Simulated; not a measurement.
Molecule: C6H11, charge 0, multiplicity 2. It need not be the lowest isomer of its formula. 
Geometry from a B3LYP-D3(BJ)/def2-TZVP optimisation:
```xyz
17

C      2.0273    -0.8431     0.0736
C      0.6175    -0.4103     0.4763
C     -0.4844    -1.0465    -0.3099
C     -1.5493    -0.0679    -0.6766
C     -1.1863     1.1870     0.1446
C      0.3371     1.0969     0.2982
H      2.2153    -0.6095    -0.9768
H      2.7812    -0.3315     0.6766
H      2.1640    -1.9179     0.2087
H      0.4910    -0.6570     1.5447
H     -0.5066    -2.0966    -0.5682
H     -1.5261     0.1601    -1.7534
H     -2.5622    -0.4310    -0.4738
H     -1.5154     2.1147    -0.3247
H     -1.6604     1.1305     1.1280
H      0.8239     1.4421    -0.6196
H      0.7237     1.6992     1.1215
```
Charge 0, spin multiplicity 2.


Property: enthalpy of formation at 298 K (from the atomisation energy, B3LYP-D3(BJ)/def2-TZVP harmonic zero-point and thermal terms from the program, and the atoms' enthalpies of formation in the G2/97 table; no spin-orbit terms, and no core term in the frozen-core levels), in kJ/mol. Valence correlation only, unless marked. UHF or UKS for open shells. Spin-orbit coupling is left out. Non-relativistic. The coupled-cluster limit lacks core correlation, which all-electron functionals hold. CBS(X,Y): correlation extrapolated as X^-3; Hartree-Fock from the larger set. [CCSD(T)-MP2]/basis is that difference in the basis named.

```
level                                                     program  enthalpy of formation at 298 K (kJ/mol)  minus last row
-------------------------------------------------  --------------  ---------------------------------------  --------------
HF/STO-3G                                                 unnamed                                    413.1           321.5
PBE-D3(BJ)/def2-TZVPD                             unnamed + dftd3                                    -68.6          -160.2
BLYP-D4/def2-TZVPD                                unnamed + dftd4                                    128.9            37.3
BLYP/def2-TZVPD                                           unnamed                                    207.9           116.3
r2SCAN-D3(BJ)/def2-TZVPD                          unnamed + dftd3                                     51.7           -39.9
PBE0/def2-QZVPP                                           unnamed                                     28.7           -62.9
BHLYP-D3(BJ)/def2-TZVPD                           unnamed + dftd3                                    221.9           130.3
BHLYP-D4/def2-TZVPD                               unnamed + dftd4                                    230.7           139.1
CAM-B3LYP-D4/def2-TZVPD                           unnamed + dftd4                                     53.5           -38.1
LC-wPBE/def2-TZVPD                                        unnamed                                     61.0           -30.6
B2GP-PLYP/def2-TZVPD                                      unnamed                                    181.3            89.7
RPA@PBE/cc-pVQZ                                           unnamed                                    453.7           362.1
RI-MP2/cc-pVTZ                                            unnamed                                    166.0            74.4
RI-MP2/cc-pVQZ                                            unnamed                                     77.7           -13.9
RI-MP2/CBS(cc-pVTZ,cc-pVQZ)                               unnamed                                     17.7           -73.9
SCS-MP2/6-31G*                                            unnamed                                    629.3           537.7
CCSD/cc-pVTZ                                              unnamed                                    322.3           230.7
CCSD(T)/cc-pwCVTZ                                         unnamed                                    235.7           144.1
CCSD(T) with core electrons/cc-pwCVTZ                     unnamed                                    207.6           116.0
RI-MP2/CBS(cc-pVTZ,cc-pVQZ)+[CCSD(T)-MP2]/cc-pVDZ         unnamed                                     90.0            -1.6
RI-MP2/CBS(cc-pVTZ,cc-pVQZ)+[CCSD(T)-MP2]/cc-pVTZ         unnamed                                     91.6             0.0
```
